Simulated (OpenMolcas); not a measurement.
# NOF (nitrosyl fluoride), step by step

Aim: the energy (singlet NOF, HF/ANO-L-MB), then the energy (singlet NOF, CASSCF(10,8)/ANO-L-VTZP), then a single-point energy (singlet NOF, CASPT2(10,8)/ANO-L-VTZP), then a single-point energy (singlet NOF, CASPT2(10,8)/ANO-L-VTZP) of FNO. 

The results are computed with OpenMolcas 26.06.

## 1. The structure to begin with

The species is NOF (3 atoms), meant as a singlet with charge 0. SMILES: `O=NF`. The shape is that of a GFN2-xTB optimisation.

Bond lengths: O1–N2 1.139 Å, N2–F3 1.492 Å. Angles: O1–N2–F3 111.3°.

## 2. A single-point energy at HF/ANO-L-MB (run 1)

Input file struct.xyz:

```xyz
3

O      0.881240     0.243070     0.511850
N      0.147270    -0.481640     0.029090
F     -1.028520     0.238580    -0.540950
```

Input file step1.input:

```
* FNO Hartree-Fock
>>> EXPORT MOLCAS_PRINT=2

&gateway
  coord = struct.xyz
  basis = ANO-L-MB
  group = NoSym

&seward

&scf
  prorbitals = 0
```

On the command line:

```console
$ export MOLCAS_MEM=1860
$ pymolcas step1.input > step1.log
```

What it wrote, shortened:

```text
--- Start Module: gateway ---
[...]
--- Stop Module: gateway /rc=_RC_ALL_IS_WELL_ ---
--- Start Module: seward ---
[...]
      Basis functions           15
--- Stop Module: seward /rc=_RC_ALL_IS_WELL_ ---
--- Start Module: scf ---
[...]
       Convergence after  12 Iterations
[...]
::    Total SCF energy                               -228.3919130982
[...]
      Total spin, S                                     0.0000000000
[...]
      Total electronic charge=   24.000000
      Total            charge=   -0.000000
[...]
      Dipole Moment (debye):
      Origin of the operator (angstrom)=   -0.0690    0.0342   -0.0343
                   X=  4.8485E-01               Y= -1.6735E-01               Z=  2.4907E-01           Total=  5.7020E-01
      Quadrupole Moment (debye*angstrom):
[...]
--- Stop Module: scf /rc=_RC_ALL_IS_WELL_ ---
[...]
```

It took 1.6 s on 1 thread of Arm Neoverse V2, shared host; peak memory 0.37 GiB.

## 3. The energy at CASSCF(10,8)/ANO-L-VTZP (RICD fitting) (run 2)

struct.xyz is that of step 2.

Input file step2.input:

```
* FNO CASSCF
&GATEWAY
Coord = struct.xyz
Basis = ANO-L-MB
Group = NoSym
&SEWARD
&RASSCF
FileOrb = $CurrDir/step1.ScfOrb
Spin = 1
Nactel = 10 0 0
Inactive = 7
Ras2 = 8
OrbListing = Nothing
>>> COPY $Project.RunFile RUNFIL1
>>> COPY $Project.RasOrb INPORB
&GATEWAY
Coord = struct.xyz
Basis = ANO-L-VTZP
Group = NoSym
RICD
&SEWARD
>>> COPY $Project.RunFile RUNFIL2
&EXPBAS
&RASSCF
FileOrb = $Project.ExpOrb
Spin = 1
Nactel = 10 0 0
Inactive = 7
Ras2 = 8
OrbListing = Nothing
OrbAppear = Compact
```

On the command line:

```console
$ export MOLCAS_MEM=1860
$ pymolcas step2.input > step2.log
```

What it wrote, shortened:

```text
--- Start Module: gateway ---
[...]
--- Stop Module: gateway /rc=_RC_ALL_IS_WELL_ ---
[...]
      Basis functions           15
[...]
      Number of active orbitals                  8
[...]
      Spin quantum number                      0.0
[...]
      Active orbitals                            8
[...]
      Number of CSFs                          1176
[...]
      Number of root(s) required                 1
[...]
      Convergence after 14 iterations
[...]
      printout of CI-coefficients larger than  0.05 for root  1
      energy=    -228.552014
      conf/sym  11111111     Coeff  Weight
             1  22222000   0.93663 0.87728
             6  22220020  -0.18677 0.03488
            14  222udud0  -0.07629 0.00582
            15  222uudd0   0.10465 0.01095
            18  222u0d20   0.05911 0.00349
            55  2u22udd0  -0.05732 0.00329
[...]
      Natural orbitals and occupation numbers for root  1
      sym 1:   1.978247   1.918773   1.976873   1.972505   1.893969   0.109974   0.127020   0.022639
      ************************************************************************************************************************
      *                                                    Final results                                                     *
[...]
::    RASSCF root number  1 Total energy:   -228.55201389
[...]
      Basis functions           90
[...]
--- Start Module: expbas ---
[...]
--- Stop Module: expbas /rc=_RC_ALL_IS_WELL_ ---
--- Start Module: rasscf ---
[...]
      Convergence after 15 iterations
[...]
      Natural orbitals and occupation numbers for root  1
      sym 1:   1.975994   1.932631   1.977417   1.987599   1.939485   0.080332   0.082107   0.024435
      ************************************************************************************************************************
      *                                                    Final results                                                     *
[...]
::    RASSCF root number  1 Total energy:   -228.88311123
[...]
      Total electronic charge=   24.000000
      Total            charge=   -0.000000
[...]
      Dipole Moment (debye):
      Origin of the operator (angstrom)=   -0.0690    0.0342   -0.0343
                   X=  1.2664E+00               Y= -3.1285E-01               Z=  6.6399E-01           Total=  1.4637E+00
      Quadrupole Moment (debye*angstrom):
[...]
--- Stop Module: rasscf /rc=_RC_ALL_IS_WELL_ ---
[...]
```

It took 9.9 s on 1 thread of Arm Neoverse V2, shared host; peak memory 0.37 GiB.

## 4. The energy at CASPT2(10,8)/ANO-L-VTZP (RICD fitting, ipea shift 0.25 Eh, pt2 variant SS) (run 3)

struct.xyz is that of step 3.

Input file step3.input:

```
&GATEWAY
 Coord
 struct.xyz
 Basis
 ANO-L-VTZP
 Group
 NoSym
 RICD

&SEWARD

&RASSCF
 FileOrb
 $CurrDir/step2.RasOrb
 Spin
 1
 Nactel
 10 0 0
 Inactive
 7
 Ras2
 8
 OrbListing
 Nothing
 OrbAppear
 Compact

&CASPT2
 Imaginary
 0.2
```

On the command line:

```console
$ export MOLCAS_MEM=1860
$ pymolcas step3.input > step3.log
```

What it wrote, shortened:

```text
--- Start Module: gateway ---
[...]
--- Stop Module: gateway /rc=_RC_ALL_IS_WELL_ ---
[...]
      Basis functions           90
[...]
--- Start Module: rasscf ---
[...]
      Number of active orbitals                  8
[...]
      Spin quantum number                      0.0
[...]
      Active orbitals                            8
[...]
      Number of CSFs                          1176
[...]
      Number of root(s) required                 1
[...]
      Convergence after  7 iterations
[...]
      printout of CI-coefficients larger than  0.05 for root  1
      energy=    -228.883111
      conf/sym  11111111     Coeff  Weight
             1  22222000   0.95425 0.91060
             6  22220020  -0.14676 0.02154
            14  222udud0  -0.05275 0.00278
            15  222uudd0   0.07480 0.00560
           192  2ud22ud0   0.06870 0.00472
           231  20222200  -0.14244 0.02029
[...]
      Natural orbitals and occupation numbers for root  1
      sym 1:   1.975995   1.932631   1.977417   1.987604   1.939490   0.080327   0.082102   0.024435
      ************************************************************************************************************************
      *                                                    Final results                                                     *
[...]
::    RASSCF root number  1 Total energy:   -228.88311123
[...]
      Total electronic charge=   24.000000
      Total            charge=   -0.000000
[...]
      Dipole Moment (debye):
      Origin of the operator (angstrom)=   -0.0690    0.0342   -0.0343
                   X=  1.2665E+00               Y= -3.1286E-01               Z=  6.6403E-01           Total=  1.4638E+00
      Quadrupole Moment (debye*angstrom):
[...]
--- Stop Module: rasscf /rc=_RC_ALL_IS_WELL_ ---
[...]
--- Start Module: caspt2 ---
[...]
      E2 (Variational):          -0.5229474516
      Total energy:            -229.4060586853
[...]
      Reference weight:           0.90020
[...]
::    CASPT2 Root  1     Total energy:   -229.40605869
[...]
--- Stop Module: caspt2 /rc=_RC_ALL_IS_WELL_ ---
[...]
```

It took 9 s on 1 thread of Arm Neoverse V2, shared host; peak memory 0.094 GiB.

## 5. The distorted shape: the energy at CASPT2(10,8)/ANO-L-VTZP (RICD fitting, ipea shift 0.25 Eh, pt2 variant SS) (run 4)

Input file step4.input:

```
* FNO CASPT2

&GATEWAY
  COORD
  3
  angstrom
  O        1.982183       1.330123       1.235982
  N        0.147270      -0.481640       0.029090
  F       -1.028520       0.238580      -0.540950
  BASIS = ANO-L-VTZP
  GROUP = NoSym
  RICD

&SEWARD

&RASSCF
  FILEORB = $CurrDir/step2.RasOrb
  SPIN = 1
  NACTEL = 10 0 0
  INACTIVE = 7
  RAS2 = 8
  ORBLISTING = Nothing
  ORBAPPEAR = Compact

&CASPT2
  IMAGINARY = 0.2
```

On the command line:

```console
$ export MOLCAS_MEM=1860
$ pymolcas step4.input > step4.log
```

What it wrote, shortened:

```text
--- Start Module: gateway ---
[...]
--- Stop Module: gateway /rc=_RC_ALL_IS_WELL_ ---
[...]
      Basis functions           90
[...]
--- Start Module: rasscf ---
[...]
      Number of active orbitals                  8
[...]
      Spin quantum number                      0.0
[...]
      Active orbitals                            8
[...]
      Number of CSFs                          1176
[...]
      Number of root(s) required                 1
[...]
      Convergence after 33 iterations
[...]
      printout of CI-coefficients larger than  0.05 for root  1
      energy=    -228.687877
      conf/sym  11111111     Coeff  Weight
             1  22222000   0.46095 0.21248
             6  22220020  -0.08133 0.00661
            51  2u222d00   0.09854 0.00971
           231  20222200  -0.44258 0.19588
           236  20220220   0.07805 0.00609
           257  ud222u0d   0.41240 0.17007
[...]
      Natural orbitals and occupation numbers for root  1
      sym 1:   1.126824   1.031825   1.991119   1.991042   1.917883   0.976603   0.083173   0.881531
      ************************************************************************************************************************
      *                                                    Final results                                                     *
[...]
::    RASSCF root number  1 Total energy:   -228.68787664
[...]
      Total electronic charge=   24.000000
      Total            charge=   -0.000000
[...]
      Dipole Moment (debye):
      Origin of the operator (angstrom)=    0.2904    0.3891    0.2020
                   X=  3.9699E-01               Y= -2.7291E-01               Z=  1.8925E-01           Total=  5.1758E-01
      Quadrupole Moment (debye*angstrom):
[...]
--- Stop Module: rasscf /rc=_RC_ALL_IS_WELL_ ---
[...]
--- Start Module: caspt2 ---
[...]
      E2 (Variational):          -0.4961208661
      Total energy:            -229.1839975041
[...]
      Reference weight:           0.89781
[...]
::    CASPT2 Root  1     Total energy:   -229.18399750
[...]
--- Stop Module: caspt2 /rc=_RC_ALL_IS_WELL_ ---
[...]
```

Wall time 16 s (1 thread of Arm Neoverse V2, shared host); peak memory 0.094 GiB.

## 6. Overview of the runs

```
run                                                                       level  integral approximation      active rule       partner  energy (Eh)  dipole moment (D) of the reference  wall time
  1                                                                 HF/ANO-L-MB                    none                –          base  -228.391913                                0.57      1.6 s
  2                                      CASSCF(10,8)/ANO-L-VTZP (RICD fitting)                    RICD  frontier window          base  -228.883111                                1.46      9.9 s
  3  CASPT2(10,8)/ANO-L-VTZP (RICD fitting, ipea shift 0.25 Eh, pt2 variant SS)                    RICD  frontier window          base  -229.406059                                1.46        9 s
  4  CASPT2(10,8)/ANO-L-VTZP (RICD fitting, ipea shift 0.25 Eh, pt2 variant SS)                    RICD  frontier window  O1–N2 2.85 Å  -229.183998                                0.52       16 s
```

## 7. What came out

| quantity | value |
| --- | --- |
| distorted shape: total energy | -229.18400 Eh |
| distorted shape: dipole moment (CASSCF density) | 0.52 D |
| energy change with the O1–N2 bond stretched from 1.139 to 2.847 Å | 6.043 eV |

With the O1–N2 bond stretched from 1.139 to 2.847 Å the energy rises by 6.04 eV (139 kcal/mol). The first shape isn't relaxed at this level, so the change isn't measured from a minimum. In run 1 the basis is minimal, so the values are rough. All runs together took 36 s, the longest 16 s.
